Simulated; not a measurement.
Results of rVV10 (PAW) for antifluorite Na₂Se.

Numerical settings: plane-wave cutoff 520 eV, 8×8×8 k mesh, Fermi–Dirac smearing 0.01 eV, scalar-relativistic PAW data made under PBE.

Pressure at four volumes; x = ln(V/26.346 Å³). One pressure is withheld.

| V (Å³/atom) | x | P (GPa) |
|---|---|---|
| 24.765 | -0.0619 | 1.787 |
| 26.346 | 0.0000 | 0.001 |
| 27.400 | 0.0392 | -0.910 |
| 27.927 | 0.0583 | ? |

Question: Pass a parabola P(x) through the three rows shown, estimate the bulk modulus and its pressure derivative near zero pressure, and predict the withheld pressure.

Answer: Slopes between the rows: (0.001 − (1.787))/(0.0000 − (-0.0619)) = -28.85 and (-0.910 − (0.001))/(0.0392 − (0.0000)) = -23.24 GPa. Their difference over the span 0.1011 is c = 5.61/0.1011 = 55.5 GPa, so P(x) = 1.787 + (-28.85)(x − (-0.0619)) + 55.5 (x − (-0.0619))(x − (0.0000)). At the middle row B = −dP/dx = −[-28.85 + 55.5 × 0.0619] = 25.4 GPa, and B′ = dB/dP = 2c/B = 4.4. At x = 0.0583 the parabola gives -1.292 GPa; the run gives -1.299 GPa. The Birch–Murnaghan fit to the energies at all volumes has B0 = 25.3 GPa and B′ = 4.3.
